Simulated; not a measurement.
**C5H11N (cyclopentylamine) at MP2/6-31G(d) (spherical functions)**

What is the energy change on altering one bond length of C5H11N (cyclopentylamine) at MP2/6-31G* (spherical functions)? 

Program for the calculation: unnamed code.

39 further runs of the same task are left out: 39 set aside as unsound or not needed. Runs told in other sessions of the task aren't counted.

### Step 1. The structure to begin with

The species is C5H11N (17 atoms), meant as a singlet with charge 0. SMILES: `NC1CCCC1`. The coordinates come from a PBE0-D4/def2-TZVP relaxation. This is one conformer, not always the lowest.

Some bond lengths: N1–C2 1.449 Å, C2–C3 1.530 Å, C3–C4 1.525 Å, C4–C5 1.547 Å, C2–C6 1.526 Å, C5–C6 1.536 Å, N1–H7 1.013 Å, N1–H8 1.014 Å, C2–H9 1.098 Å, C3–H10 1.097 Å, C3–H11 1.093 Å, C4–H12 1.094 Å, C4–H13 1.092 Å, C5–H14 1.092 Å, C5–H15 1.092 Å, C6–H16 1.096 Å. Some angles: N1–C2–C3 118.3°, N1–C2–C6 112.2°, C3–C2–C6 102.3°, C2–C3–C4 103.5°, C3–C4–C5 105.0°, C4–C5–C6 105.9°, C2–C6–C5 105.5°, N1–C2–H9 107.1°, C3–C2–H9 108.0°, C6–C2–H9 108.5°.

### Step 2. The energy at MP2/6-31G(d) (spherical functions)

molecule.yaml

```yaml
crystal:
  periodic: [false, false, false]
  atoms:
    - {symbol: N, position_ang: [0.078430, -1.999880, 1.073150]}
    - {symbol: C, position_ang: [0.284580, -0.628120, 0.655630]}
    - {symbol: C, position_ang: [0.798810, -0.371370, -0.762480]}
    - {symbol: C, position_ang: [0.561930, 1.121590, -0.962150]}
    - {symbol: C, position_ang: [-0.726990, 1.432220, -0.165450]}
    - {symbol: C, position_ang: [-1.006610, 0.184610, 0.686010]}
    - {symbol: H, position_ang: [0.946390, -2.520460, 1.038300]}
    - {symbol: H, position_ang: [-0.568200, -2.461000, 0.442180]}
    - {symbol: H, position_ang: [0.996070, -0.178700, 1.361310]}
    - {symbol: H, position_ang: [0.191390, -0.957200, -1.464080]}
    - {symbol: H, position_ang: [1.841340, -0.669270, -0.902090]}
    - {symbol: H, position_ang: [1.402910, 1.685630, -0.548810]}
    - {symbol: H, position_ang: [0.483790, 1.402360, -2.014090]}
    - {symbol: H, position_ang: [-1.564690, 1.649430, -0.831030]}
    - {symbol: H, position_ang: [-0.591440, 2.317620, 0.459040]}
    - {symbol: H, position_ang: [-1.800200, -0.419720, 0.231070]}
    - {symbol: H, position_ang: [-1.327510, 0.412290, 1.703480]}
basis:
  gaussian:
    orbitals: 6-31G_st_-spherical.json
correlation:
  method: mp2
  frozen_orbitals: {C: 1, H: 0, "N": 1}
accuracy: high
```

The basis set 6-31G* is read from a file made from the Basis Set Exchange's data (not shown).

On the command line:

```bash
$ dft run molecule.yaml --threads 1 --pin off --max-ram 3480MiB --events-out events.jsonl --progress --plain --runs-dir runs
```

Log:

```text
Warning: RAYON_NUM_THREADS=1 ignored (pool sized by the plan → 1); use --threads N
Functional definition: HF
  name "HF"
  exchange = exact_x
  correlation = 0
2794 factors; integrals over basis functions are off by at most 3.3e-9 eV
mean field evaluation 1: about -6804.3924 eV, gradient 3.5e1 eV
mean field evaluation 2: about -6804.3906 eV, gradient 3.5e1 eV
mean field evaluation 4: about -6807.7908 eV, gradient 3.9e0 eV
mean field evaluation 8: about -6807.8342 eV, gradient 8.7e-5 eV
mean field -6807.83423385 eV, -250.1832935784 hartree, gradient 1.6e-8 eV, S^2 0.000000; 0 other end points of the search recorded, 0 dependent functions left out
6 core orbitals not correlated: weight in the atoms' cores, before any rotation towards them, 1.000 or more for the frozen orbitals, at most 0.000 for the correlated occupied ones
reference -6807.83423385 eV, -250.1832935784 hartree; 18, 18 occupied and 82, 82 virtual orbitals, 2794 factors
second order -22.00923458 eV of doubles, -0.00000000 eV of singles
Total energy: -6829.84346844 eV, -250.9921180309 hartree
```

Run time: 6.6 s. Hardware: 1 thread of Arm Neoverse V2, shared host; peak memory 0.39 GiB.

### Step 3. The distorted shape, same level

input.yaml

```yaml
crystal:
  periodic: [false, false, false]
  atoms:
    - {symbol: N, position_ang: [0.016589, -2.411383, 1.198398]}
    - {symbol: C, position_ang: [0.284580, -0.628120, 0.655630]}
    - {symbol: C, position_ang: [0.798810, -0.371370, -0.762480]}
    - {symbol: C, position_ang: [0.561930, 1.121590, -0.962150]}
    - {symbol: C, position_ang: [-0.726990, 1.432220, -0.165450]}
    - {symbol: C, position_ang: [-1.006610, 0.184610, 0.686010]}
    - {symbol: H, position_ang: [0.884549, -2.931963, 1.163548]}
    - {symbol: H, position_ang: [-0.630041, -2.872503, 0.567428]}
    - {symbol: H, position_ang: [0.996070, -0.178700, 1.361310]}
    - {symbol: H, position_ang: [0.191390, -0.957200, -1.464080]}
    - {symbol: H, position_ang: [1.841340, -0.669270, -0.902090]}
    - {symbol: H, position_ang: [1.402910, 1.685630, -0.548810]}
    - {symbol: H, position_ang: [0.483790, 1.402360, -2.014090]}
    - {symbol: H, position_ang: [-1.564690, 1.649430, -0.831030]}
    - {symbol: H, position_ang: [-0.591440, 2.317620, 0.459040]}
    - {symbol: H, position_ang: [-1.800200, -0.419720, 0.231070]}
    - {symbol: H, position_ang: [-1.327510, 0.412290, 1.703480]}
basis:
  gaussian:
    orbitals: 6-31G_st_-spherical.json
correlation:
  method: mp2
  frozen_orbitals: {C: 1, H: 0, "N": 1}
accuracy: high
```

The basis set 6-31G* is read from a file made from the Basis Set Exchange's data (not shown).

On the command line:

```bash
$ dft run input.yaml --threads 1 --pin off --max-ram 3480MiB --events-out events.jsonl --progress --plain --runs-dir runs
```

Log:

```text
Warning: RAYON_NUM_THREADS=1 ignored (pool sized by the plan → 1); use --threads N
[... 4 set-up lines as earlier in the session ...]
2781 factors; integrals over basis functions are off by at most 4.1e-9 eV
mean field evaluation 1: about -6802.5103 eV, gradient 3.6e1 eV
mean field evaluation 2: about -6802.5075 eV, gradient 3.6e1 eV
mean field evaluation 4: about -6806.0243 eV, gradient 4.6e0 eV
mean field evaluation 8: about -6806.0886 eV, gradient 4.2e-4 eV
mean field -6806.08862797 eV, -250.1191437454 hartree, gradient 2.5e-8 eV, S^2 0.000000; 0 other end points of the search recorded, 0 dependent functions left out
6 core orbitals not correlated: weight in the atoms' cores, before any rotation towards them, 1.000 or more for the frozen orbitals, at most 0.000 for the correlated occupied ones
reference -6806.08862797 eV, -250.1191437454 hartree; 18, 18 occupied and 82, 82 virtual orbitals, 2781 factors
second order -22.21708429 eV of doubles, -0.00000000 eV of singles
Total energy: -6828.30571226 eV, -250.9356065338 hartree
```

Wall time 6.9 s (1 thread of Arm Neoverse V2, shared host); peak memory 0.39 GiB.

### Step 4. Outcome

Level: MP2/6-31G* (spherical functions), 6 core orbitals frozen.

| quantity | value |
| --- | --- |
| first shape: total energy | -250.99212 Eh |
| first shape: correlation energy (6 core orbitals frozen) | -808.8 mEh |
| distorted shape: total energy | -250.93561 Eh |
| distorted shape: correlation energy (6 core orbitals frozen) | -816.5 mEh |
| energy change with the N1–C2 bond stretched from 1.449 to 1.883 Å | 1.538 eV |

In words: With the N1–C2 bond stretched from 1.449 to 1.883 Å the energy rises by 1.54 eV (35 kcal/mol). The first shape isn't relaxed at this level, so the change isn't measured from a minimum.
